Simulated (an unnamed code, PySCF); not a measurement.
Wanted: the gas-phase enthalpy of formation of CC(C)(C)[SiH3] [tert-butylsilane] at 298 K. Reaction (SMILES): CC(C)(C)[SiH3] [tert-butylsilane] + 3 C (CH4) -> 3 CC (C2H6) + C[SiH3] [methylsilane]; bond separation energy.

Each molecule is optimised on its own at B3LYP-D3(BJ)/def2-TZVP (unnamed code). Valence correlation only, unless marked. UHF or UKS for open shells. Spin-orbit coupling is left out. Non-relativistic. Basis-set limits of correlation are two-point, X^-3; Hartree-Fock from the larger set. [CCSD(T)-MP2]/basis is that difference in the basis named. Thermal terms are rigid-rotor harmonic-oscillator values from B3LYP-D3(BJ) frequencies (unnamed code or PySCF) at 298.15 K and 1 atm. 1 Eh = 627.5095 kcal/mol. PBE is always shown; the other two functionals were drawn at random. The atomisation route leaves out scalar relativity and anharmonic zero-point terms, the atoms' spin-orbit terms, and in the frozen-core level the core correlation. Atomic data: G2/97 table in ASE, which holds older values for B and Si.

Tabulated enthalpies of formation of the partners: C (CH4) -17.8 kcal/mol, ATcT 1.112; CC (C2H6) -20.0 kcal/mol, ATcT 1.112; C[SiH3] -7.0 kcal/mol, G2/97 table. G2/97 and CRC values are older and not checked against later work.

```tsv
level	computed ΔH of the reaction (kcal/mol)	ΔHf by atomisation and measured atoms (kcal/mol)
PBE/def2-TZVPD (unnamed code)	2.0	-22.3
PBE0-D4/def2-TZVPD (unnamed code + dftd4)	4.5	-21.2
wB97X-V/def2-TZVPD (unnamed code)	4.5	-22.0
RI-MP2/CBS(cc-pV(T+d)Z,cc-pV(Q+d)Z)+[CCSD(T)-MP2]/cc-pV(T+d)Z (unnamed code)	5.9	-21.1
```

Task: Derive ΔHf from the reaction at each level, and compare how far the levels part by the two routes.

Result: 
The partners sum to -13.6 kcal/mol (products minus other reactants), so ΔHf = (-13.6 - ΔH):
- PBE/def2-TZVPD: -15.6
- PBE0-D4/def2-TZVPD: -18.1
- wB97X-V/def2-TZVPD: -18.1
- RI-MP2/CBS(cc-pV(T+d)Z,cc-pV(Q+d)Z)+[CCSD(T)-MP2]/cc-pV(T+d)Z: -19.5
All levels span 3.9 kcal/mol by the reaction and 1.2 by atomisation; without PBE they span 1.4 and 0.9. The target has no sound value in the tables used.
